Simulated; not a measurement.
# cubic cage (HSiO1.5)7(YSiO1.5): computed trends

14 gas-phase species were relaxed and their properties computed with PBE0-D3(BJ)/def2-SVP // PBE-D3(BJ)/def2-SVP. The level after // gave the geometry.

Orbital energies are measured against the vacuum level.

A: cubic cage (HSiO1.5)7(SiO1.5), radical (27 atoms, charge 0, multiplicity 2)
B: cubic cage (HSiO1.5)7(methylSiO1.5) (31 atoms, charge 0, multiplicity 1)
C: cubic cage (HSiO1.5)7(ethylSiO1.5) (34 atoms, charge 0, multiplicity 1)
D: cubic cage (HSiO1.5)7(isopropylSiO1.5) (37 atoms, charge 0, multiplicity 1)
E: cubic cage (HSiO1.5)7(n-butylSiO1.5) (40 atoms, charge 0, multiplicity 1)
F: cubic cage (HSiO1.5)7(tert-butylSiO1.5) (40 atoms, charge 0, multiplicity 1)
G: cubic cage (HSiO1.5)7(vinylSiO1.5) (32 atoms, charge 0, multiplicity 1)
H: cubic cage (HSiO1.5)7(allylSiO1.5) (35 atoms, charge 0, multiplicity 1)
I: cubic cage (HSiO1.5)7(benzylSiO1.5) (41 atoms, charge 0, multiplicity 1)
J: cubic cage (HSiO1.5)7(phenylSiO1.5) (38 atoms, charge 0, multiplicity 1)
K: cubic cage (HSiO1.5)7(trifluoromethylSiO1.5) (31 atoms, charge 0, multiplicity 1)
L: cubic cage (HSiO1.5)7(2,2,2-trifluoroethylSiO1.5) (34 atoms, charge 0, multiplicity 1)
M: cubic cage (HSiO1.5)7(cyclopentylSiO1.5) (41 atoms, charge 0, multiplicity 1)
N: cubic cage (HSiO1.5)7(but-3-enylSiO1.5) (38 atoms, charge 0, multiplicity 1)

| species | HOMO (eV) | LUMO (eV) | HOMO–LUMO gap (eV) | dipole moment (D) |
|---|---|---|---|---|
| A | – | – | – | 0.02 |
| B | -8.84 | 0.56 | 9.39 | 1.20 |
| C | -8.84 | 0.51 | 9.35 | 1.18 |
| D | -8.46 | 0.54 | 8.99 | 1.12 |
| E | -8.71 | 0.53 | 9.24 | – |
| F | -8.20 | 0.52 | 8.73 | 1.04 |
| G | -8.22 | -0.61 | 7.61 | 1.14 |
| H | -7.25 | 0.21 | 7.46 | – |
| I | -6.89 | -0.25 | 6.65 | – |
| J | -7.47 | -0.82 | 6.65 | 1.38 |
| K | -9.16 | 0.24 | 9.40 | 2.69 |
| L | -9.01 | 0.40 | 9.41 | 1.94 |
| M | -8.63 | 0.55 | 9.18 | – |
| N | -7.41 | 0.30 | 7.72 | – |

The HOMO runs from -9.16 eV (K) to -6.89 eV (I), a spread of 2.27 eV. The LUMO runs from -0.82 eV (J) to 0.56 eV (B), a spread of 1.38 eV. The HOMO–LUMO gap runs from 6.65 eV (I) to 9.41 eV (L), a spread of 2.76 eV. The dipole moment runs from 0.02 D (A) to 2.69 D (K), a spread of 2.67 D.

PBE-D3(BJ)/def2-SVP minus the first level at the same geometries, species by species (eV):

| species | HOMO–LUMO gap |
|---|---|
| A | – |
| B | -2.56 |
| C | -2.56 |
| D | -2.18 |
| E | -2.44 |
| F | -2.14 |
| G | -2.22 |
| H | -2.17 |
| I | -1.89 |
| J | -1.88 |
| K | -2.56 |
| L | -2.56 |
| M | -2.37 |
| N | -2.19 |

The mean shift of the HOMO–LUMO gap is -2.29 eV.

Derived quantity: electronic energy of homolysis of the Si–C bond between the cage and the group Y (relaxed doublet parts, no counterpoise, zero-point or spin–orbit term), in kcal/mol. Level 1: PBE0-D3(BJ)/def2-SVP // PBE-D3(BJ)/def2-SVP. Level 2: PBE-D3(BJ)/def2-SVP.

| case | level 1 | level 2 |
|---|---|---|
| allyl | 85.0 | 83.1 |
| benzyl | 90.4 | 87.7 |
| tert-butyl | 92.5 | 90.3 |
| trifluoromethyl | 92.8 | 91.5 |
| cyclopentyl | 94.7 | 92.9 |
| isopropyl | 95.5 | 93.7 |
| ethyl | 99.3 | 98.0 |
| n-butyl | 99.8 | 98.5 |
| but-3-enyl | 100.4 | 98.9 |
| 2,2,2-trifluoroethyl | 102.9 | 101.2 |
| methyl | 104.1 | 103.3 |
| vinyl | 110.0 | 108.2 |
| phenyl | 111.6 | 109.3 |

At level 1 the values run from 85.0 to 111.6 kcal/mol. Level 2 differs from level 1 by 1.7 kcal/mol on average, and both put the cases in the same order. In def2-SVP the basis set superposition error makes bonds too strong.

Limits: lone species in the gas phase, one start for each with no search for lower structures at the DFT level, no frequency check at the DFT level, no zero-point, thermal or spin–orbit terms unless named.

Codes: unnamed code.
